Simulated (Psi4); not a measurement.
**UCAM-B3LYP/6-311G(d,p) (sweep point 6) run of PH (SMILES [PH])**

What is the energy change on altering one bond length of PH at UCAM-B3LYP/6-311G** (sweep point 6)? 

The calculation is run with Psi4 1.11.

### Step 1. Starting point

The species is PH (2 atoms), meant as a triplet with charge 0. As SMILES, `[PH]`. The coordinates come from a GFN2-xTB relaxation.

Bond lengths: P1–H2 1.399 Å.

### Step 2. A single-point energy at UCAM-B3LYP/6-311G(d,p) (sweep point 6)

The input, job.py:

```python
import psi4

psi4.set_memory('1600 MB')
psi4.set_num_threads(1)
psi4.core.set_output_file('psi4.out', False)

geom = psi4.geometry("""
0 3
P      0.000000     0.000000     0.000000
H      0.000000     0.000000     1.399070
symmetry c1
""")

psi4.set_options({
    'reference': 'uks',
    'puream': True,
    'scf_type': 'pk',
    'dft_radial_points': 99,
    'dft_spherical_points': 590,
    'maxiter': 150,
})

energy_value = psi4.energy('cam-b3lyp/6-311G**', molecule=geom)
print(f'total energy {energy_value:.8f} hartree = {energy_value * 27.211386:.5f} eV')
```

Started as:

```bash
python job.py
```

psi4.out:

```text
[...]
  Running in c1 symmetry.
[...]
  Nuclear repulsion =    5.673524669995068
[...]
  Multiplicity = 3
[...]
  Nalpha       = 9
  Nbeta        = 7
[...]
    Number of basis functions: 32
[...]
   @UKS iter   1:  -341.87070316727460   -4.38431e-01   1.03586e-02 ADIIS/DIIS
[...]
   @UKS iter   7:  -341.88895759012217   -6.17052e-09   3.94035e-07 DIIS
[...]
   @S^2 Observed:                2.005189990E+00
[...]
    Orbital Energies [Eh]
    ---------------------
    Alpha Occupied:
       1A    -77.146060     2A     -6.643915     3A     -4.809315
       4A     -4.809315     5A     -4.800868     6A     -0.709594
       7A     -0.414026     8A     -0.316425     9A     -0.316425
    Alpha Virtual:
      10A      0.074115    11A      0.179974    12A      0.205201
      13A      0.205201    14A      0.286493    15A      0.523499
      16A      0.665105    17A      0.665105    18A      0.693571
      19A      0.693571    20A      0.905069    21A      1.442938
      22A      1.442938    23A      1.495604    24A      1.550736
      25A      1.550736    26A      2.086791    27A      2.501568
[...]
  @UKS Final Energy:  -341.88895759012217
   => Energetics <=
    Nuclear Repulsion Energy =              5.6735246699950679
    One-Electron Energy =                -483.5778274283949258
    Two-Electron Energy =                 153.9544497766243012
    DFT Exchange-Correlation Energy =     -17.9391046083465930
    Empirical Dispersion Energy =           0.0000000000000000
    VV10 Nonlocal Energy =                  0.0000000000000000
    Total Energy =                       -341.8889575901221747
[...]
 Multipole Moments:
 ------------------------------------------------------------------------------------
     Multipole            Electronic (a.u.)      Nuclear  (a.u.)        Total (a.u.)
 ------------------------------------------------------------------------------------
 L = 1.  Multiply by 2.5417464519 to convert [e a0] to [Debye]
 Dipole X            :          0.0000000            0.0000000            0.0000000
 Dipole Y            :          0.0000000            0.0000000            0.0000000
 Dipole Z            :         -1.0557354            1.3108184            0.2550830
 Magnitude           :                                                    0.2550830
[...]
```

Standard output:

```text
total energy -341.88895759 hartree = -9303.27239 eV
```

Wall time 2 s (1 thread of AMD EPYC 9R45 (Zen 5), shared host); peak memory 0.29 GiB.

### Step 3. The distorted shape, same level

The input, calc.py:

```python
import psi4

psi4.set_memory('1600 MB')
psi4.set_num_threads(1)
psi4.core.set_output_file('run.log', False)

mol = psi4.geometry("""
0 3
P      0.000000     0.000000    -0.279830
H      0.000000     0.000000     1.399070
units angstrom
symmetry c1
""")

options = {'basis': '6-311G**', 'reference': 'uks', 'puream': True, 'scf_type': 'pk', 'dft_radial_points': 99, 'dft_spherical_points': 590, 'maxiter': 150}
psi4.set_options(options)

e_tot, wfn = psi4.energy("CAM-B3LYP", return_wfn=True)
print(f'CAM-B3LYP energy: {e_tot:.10f} Eh')
```

Started as:

```bash
python calc.py
```

run.log:

```text
[...]
  Running in c1 symmetry.
[...]
  Nuclear repulsion =    4.727892167520400
[...]
  Multiplicity = 3
[...]
  Nalpha       = 9
  Nbeta        = 7
[...]
    Number of basis functions: 32
[...]
   @UKS iter   1:  -341.85443929381017   -5.09132e-01   1.01254e-02 DIIS/ADIIS
[...]
   @UKS iter   9:  -341.87297817780285   -6.42308e-09   2.03913e-07 DIIS
[...]
   @S^2 Observed:                2.006359777E+00
[...]
    Orbital Energies [Eh]
    ---------------------
    Alpha Occupied:
       1A    -77.165226     2A     -6.659041     3A     -4.824242
       4A     -4.824242     5A     -4.817358     6A     -0.687443
       7A     -0.392937     8A     -0.319976     9A     -0.319976
    Alpha Virtual:
      10A      0.023290    11A      0.193614    12A      0.202715
      13A      0.202715    14A      0.292036    15A      0.468390
      16A      0.681924    17A      0.681924    18A      0.687254
      19A      0.687254    20A      0.787941    21A      1.396087
      22A      1.396087    23A      1.514918    24A      1.516900
      25A      1.516900    26A      1.882063    27A      2.443458
[...]
  @UKS Final Energy:  -341.87297817780285
   => Energetics <=
    Nuclear Repulsion Energy =              4.7278921675204000
    One-Electron Energy =                -481.6059888950863410
    Two-Electron Energy =                 152.8944871141669353
    DFT Exchange-Correlation Energy =     -17.8893685644038598
    Empirical Dispersion Energy =           0.0000000000000000
    VV10 Nonlocal Energy =                  0.0000000000000000
    Total Energy =                       -341.8729781778029064
[...]
 Multipole Moments:
 ------------------------------------------------------------------------------------
     Multipole            Electronic (a.u.)      Nuclear  (a.u.)        Total (a.u.)
 ------------------------------------------------------------------------------------
 L = 1.  Multiply by 2.5417464519 to convert [e a0] to [Debye]
 Dipole X            :         -0.0000000            0.0000000           -0.0000000
 Dipole Y            :         -0.0000000            0.0000000           -0.0000000
 Dipole Z            :         -1.5008486            1.5729971            0.0721485
 Magnitude           :                                                    0.0721485
[...]
```

On the terminal:

```text
CAM-B3LYP energy: -341.8729781778 Eh
```

It took 2.3 s on 1 thread of AMD EPYC 9R45 (Zen 5), shared host; peak memory 0.29 GiB.

### Step 4. What came out

At UCAM-B3LYP/6-311G** (sweep point 6):

| quantity | value |
| --- | --- |
| first shape: total energy | -341.88896 Eh |
| first shape: dipole moment | 0.65 D |
| first shape: HOMO energy (highest over α and β) | -8.61 eV |
| first shape: LUMO energy (lowest over α and β) | -2.04 eV |
| first shape: ⟨S²⟩ | 2.005 |
| distorted shape: total energy | -341.87298 Eh |
| distorted shape: dipole moment | 0.18 D |
| distorted shape: HOMO energy (highest over α and β) | -8.71 eV |
| distorted shape: LUMO energy (lowest over α and β) | -2.11 eV |
| distorted shape: ⟨S²⟩ | 2.006 |
| energy change with the P1–H2 bond stretched from 1.399 to 1.679 Å | 0.435 eV |

In words: With the P1–H2 bond stretched from 1.399 to 1.679 Å the energy rises by 0.43 eV (10.0 kcal/mol). The first shape isn't relaxed at this level, so the change isn't measured from a minimum.
